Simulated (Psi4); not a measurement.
**r2SCAN/aug-cc-pVDZ run of C4H2 (1,3-butadiyne)**

Aim: the energy change on altering one bond length of C4H2 (1,3-butadiyne) at r2SCAN/aug-cc-pVDZ, from 2 runs. 

The results are computed with Psi4 1.11.

## (1) Starting point

The species is C4H2 (6 atoms), typed as a singlet with charge 0. As SMILES, `C#CC#C`. The coordinates come from a PBE0-D4/def2-TZVP relaxation.

Bond lengths: C1–C2 1.205 Å, C2–C3 1.364 Å, C3–C4 1.205 Å, C1–H5 1.064 Å, C4–H6 1.064 Å. Angles: C1–C2–C3 180.0°, C2–C3–C4 180.0°, C2–C1–H5 180.0°, C3–C4–H6 180.0°.

## (2) The energy at r2SCAN/aug-cc-pVDZ

Input file job.dat:

```
memory 1600 mb

molecule {
  C      1.419140    -1.102190     0.574700
  C      0.512970    -0.398530     0.207720
  C     -0.513080     0.398350    -0.207780
  C     -1.419150     1.102170    -0.574710
  H      2.219890    -1.723930     0.898960
  H     -2.219770     1.724120    -0.898890
  units angstrom
  symmetry c1
  no_reorient
  no_com
}

set {
  reference rks
  puream true
  e_convergence 1e-09
  d_convergence 1e-08
  scf_type pk
  dft_radial_points 99
  dft_spherical_points 590
}

result, w = energy('r2scan/aug-cc-pVDZ', return_wfn=True)
oeprop(w, 'MAYER_INDICES', 'WIBERG_LOWDIN_INDICES', 'LOWDIN_CHARGES')
print_variables()
```

On the command line:

```console
$ psi4 job.dat job.out -n 1
```

job.out:

```text
Psi4 1.11 release

   => Loading Basis Set <=

    Name: AUG-CC-PVDZ
    Role: ORBITAL
    Keyword: BASIS

         ---------------------------------------------------------
                                   SCF
                              RKS Reference
                        1 Threads,   1525 MiB Core
         ---------------------------------------------------------

  ==> Geometry <==

    Molecular point group: c1
    Full point group: C1

    Geometry (in Angstrom), charge = 0, multiplicity = 1:

       Center              X                  Y                   Z               Mass
    ------------   -----------------  -----------------  -----------------  -----------------
         C            1.419140000000    -1.102190000000     0.574700000000    12.000000000000
         C            0.512970000000    -0.398530000000     0.207720000000    12.000000000000
         C           -0.513080000000     0.398350000000    -0.207780000000    12.000000000000
         C           -1.419150000000     1.102170000000    -0.574710000000    12.000000000000
         H            2.219890000000    -1.723930000000     0.898960000000     1.007825032230
         H           -2.219770000000     1.724120000000    -0.898890000000     1.007825032230

  Running in c1 symmetry.

[... 124 lines left out ...]
                        Total Energy        Delta E     RMS |[F,P]|
[... 3 lines left out ...]
   @RKS iter   2:  -152.93813469450572    1.42234e-01   7.76738e-03 ADIIS/DIIS
[... 2 lines left out ...]
   @RKS iter   5:  -153.39965721205704   -1.95889e-03   6.19733e-05 DIIS
[... 2 lines left out ...]
   @RKS iter   8:  -153.39968697433477    8.29394e-09   1.31412e-06 DIIS
[... 2 lines left out ...]
  Energy and wave function converged.
[... 36 lines left out ...]
    Nuclear Repulsion Energy =             77.3949781538304649
[... 2 lines left out ...]
    DFT Exchange-Correlation Energy =     -22.2066912589088332
[... 2 lines left out ...]
    Total Energy =                       -153.3996869877976792
[... 16 lines left out ...]
 Dipole Z            :          0.0006967           -0.0006614            0.0000353
[... 85 lines left out ...]
  Variable Map:
  ----------------------------------------------------------------------------
  "CURRENT ENERGY"              =>    -153.399686987798
  "CURRENT REFERENCE ENERGY"    =>    -153.399686987798
  "DD SOLVATION ENERGY"         =>       0.000000000000
  "DFT FUNCTIONAL TOTAL ENERGY" =>    -153.399686987798
  "DFT TOTAL ENERGY"            =>    -153.399686987798
  "DFT VV10 ENERGY"             =>       0.000000000000
  "DFT XC ENERGY"               =>     -22.206691258909
  "GRID ELECTRONS ALPHA"        =>      13.000000169303
  "GRID ELECTRONS BETA"         =>      13.000000169303
  "GRID ELECTRONS TOTAL"        =>      26.000000338607
  "NUCLEAR REPULSION ENERGY"    =>      77.394978153830
  "ONE-ELECTRON ENERGY"         =>    -357.865478988586
  "PCM POLARIZATION ENERGY"     =>       0.000000000000
  "PE ENERGY"                   =>       0.000000000000
  "SCF ITERATION ENERGY"        =>    -153.399686987798
  "SCF ITERATIONS"              =>      10.000000000000
  "SCF TOTAL ENERGY"            =>    -153.399686987798
  "TWO-ELECTRON ENERGY"         =>     149.277505105867
  "XC GRID RADIAL POINTS"       =>      99.000000000000
  "XC GRID SPHERICAL POINTS"    =>     590.000000000000
  "XC GRID TOTAL POINTS"        =>  339037.000000000000

  Array Variable Map:
  ----------------------------------------------------------------------------
  "CURRENT DIPOLE"              =>       0.000058309021 ... 0.000035293576 1 by 3
  "SCF DIPOLE"                  =>       0.000058309021 ... 0.000035293576 1 by 3
  "SCF TOTAL ENERGIES"          =>    -152.577060952747 ... -153.399686987798 1 by 11

    Psi4 run time: 0:00:39.17
```

Wall time 41 s (1 thread of Intel Xeon Platinum 8488C (Sapphire Rapids), shared host); peak memory 0.55 GiB.

## (3) The distorted shape: energy and gradient at r2SCAN/aug-cc-pVDZ

Input file c4h2.py:

```python
import psi4

psi4.set_memory('1600 MB')
psi4.set_num_threads(1)
psi4.set_output_file('c4h2.out', False)

m = psi4.geometry("""
C      1.726976    -1.341271     0.699359
C      0.820806    -0.637611     0.332379
C     -0.513080     0.398350    -0.207780
C     -1.419150     1.102170    -0.574710
H      2.527726    -1.963011     1.023619
H     -2.219770     1.724120    -0.898890
units angstrom
symmetry c1
""")

psi4.set_options({
    'basis': 'aug-cc-pVDZ',
    'puream': True,
    'e_convergence': 1e-09,
    'd_convergence': 1e-08,
    'scf_type': 'pk',
    'dft_radial_points': 99,
    'dft_spherical_points': 590,
})

energy_value = psi4.gradient("r2scan", molecule=m)
print('gradient / Eh bohr^-1')
print(energy_value.np.round(6))
```

On the command line:

```console
$ python c4h2.py
```

c4h2.out:

```text
Psi4 1.11 release

gradient() will perform analytic gradient computation.

   => Loading Basis Set <=

    Name: AUG-CC-PVDZ
    Role: ORBITAL
    Keyword: BASIS

         ---------------------------------------------------------
                                   SCF
                              RKS Reference
                        1 Threads,   1525 MiB Core
         ---------------------------------------------------------

  ==> Geometry <==

    Molecular point group: c1
    Full point group: C1

    Geometry (in Angstrom), charge = 0, multiplicity = 1:

       Center              X                  Y                   Z               Mass
    ------------   -----------------  -----------------  -----------------  -----------------
         C           -0.000121123416    -0.000049193410     2.091157127987    12.000000000000
         C           -0.000121123416    -0.000049193410     0.886600867408    12.000000000000
         C            0.000013590730     0.000017996416    -0.886599284051    12.000000000000
         C            0.000201296207     0.000071453166    -2.091158549554    12.000000000000
         H           -0.000074396734    -0.000063944019     3.155537574678     1.007825032230
         H            0.000400166312     0.000170358176    -3.155539501079     1.007825032230

  Running in c1 symmetry.

[... 76 lines left out ...]
    Weights Tolerance      =       1.00E-15
[... 50 lines left out ...]
   @RKS iter   1:  -153.00188412338562   -7.03893e-01   6.65147e-03 DIIS/ADIIS
[... 2 lines left out ...]
   @RKS iter   4:  -153.32209043566652   -1.30396e-01   4.23372e-04 DIIS/ADIIS
[... 2 lines left out ...]
   @RKS iter   7:  -153.32336684460049   -2.56640e-07   2.79567e-07 DIIS
[... 2 lines left out ...]
   @RKS iter  10:  -153.32336684522460   -6.65068e-11   1.38533e-08 DIIS
[... 2 lines left out ...]
  Energy and wave function converged.
[... 36 lines left out ...]
    Nuclear Repulsion Energy =             71.3539885862493861
[... 2 lines left out ...]
    DFT Exchange-Correlation Energy =     -22.0416317005640501
[... 2 lines left out ...]
    Total Energy =                       -153.3233668452264737
[... 16 lines left out ...]
 Dipole Z            :          0.0000025           -0.0000018            0.0000007
[... 49 lines left out ...]
   => LibXC <=

    Version 7.1.2

   => Composite Functional: R2SCAN <=

    r2SCAN Meta-GGA XC Functional  (0.1021/acs.jpclett.0c02405)

    Deriv               =              1
    GGA                 =           TRUE
    Meta                =           TRUE

    Exchange Hybrid     =          FALSE
    MP2 Hybrid          =          FALSE

   => Exchange Functionals <=

    1.0000   XC_MGGA_X_R2SCAN

   => Correlation Functionals <=

    1.0000   XC_MGGA_C_R2SCAN

   => LibXC Density Thresholds  <==

    XC_MGGA_C_R2SCAN:  1.00E-15
    XC_MGGA_X_R2SCAN:  1.00E-11

   => Molecular Quadrature <=

    Radial Scheme          =       TREUTLER
    Pruning Scheme         =           NONE
    Nuclear Scheme         =       TREUTLER

    Blocking Scheme        =         OCTREE
    BS radius alpha        =              1
    Pruning alpha          =              1
    Radial Points          =             99
    Spherical Points       =            590
    Total Points           =         339647
    Total Blocks           =           2541
    Max Points             =            256
    Max Functions          =            110
    Weights Tolerance      =       1.00E-15

  -Total Gradient:
     Atom            X                  Y                   Z
    ------   -----------------  -----------------  -----------------
       1       -0.000001632670     0.000000045310    -0.010630944675
       2       -0.000010726465    -0.000005264502     0.154006216289
       3        0.000012785766     0.000005978505    -0.153999693051
       4       -0.000002982253    -0.000001734707     0.010624785434
       5        0.000001752045     0.000000224275    -0.005034384359
       6        0.000000773140     0.000000739634     0.005034021835

	total time  =         11 seconds =       0.18 minutes
```

The script printed:

```text
gradient / Eh bohr^-1
[[-2.00000e-06  0.00000e+00 -1.06310e-02]
 [-1.10000e-05 -5.00000e-06  1.54006e-01]
 [ 1.30000e-05  6.00000e-06 -1.54000e-01]
 [-3.00000e-06 -2.00000e-06  1.06250e-02]
 [ 2.00000e-06  0.00000e+00 -5.03400e-03]
 [ 1.00000e-06  1.00000e-06  5.03400e-03]]
```

Run time: 59 s. Hardware: 1 thread of Intel Xeon Platinum 8488C (Sapphire Rapids), shared host; peak memory 0.54 GiB.

## (4) Outcome

At r2SCAN/aug-cc-pVDZ:

```
                                                         quantity          value
                                        first shape: total energy  -153.39969 Eh
                                       first shape: dipole moment         0.00 D
                                         first shape: HOMO energy       -6.80 eV
                                         first shape: LUMO energy       -1.62 eV
                                       first shape: HOMO–LUMO gap        5.18 eV
                                    distorted shape: total energy  -153.32337 Eh
                                   distorted shape: dipole moment         0.00 D
                                     distorted shape: HOMO energy       -7.35 eV
                                     distorted shape: LUMO energy       -1.20 eV
                                   distorted shape: HOMO–LUMO gap        6.15 eV
                        distorted shape: largest force on an atom     7.919 eV/Å
energy change with the C2–C3 bond stretched from 1.364 to 1.773 Å       2.077 eV
```

What this shows: With the C2–C3 bond stretched from 1.364 to 1.773 Å the energy rises by 2.08 eV (48 kcal/mol). The first shape isn't relaxed at this level, so the change isn't measured from a minimum.
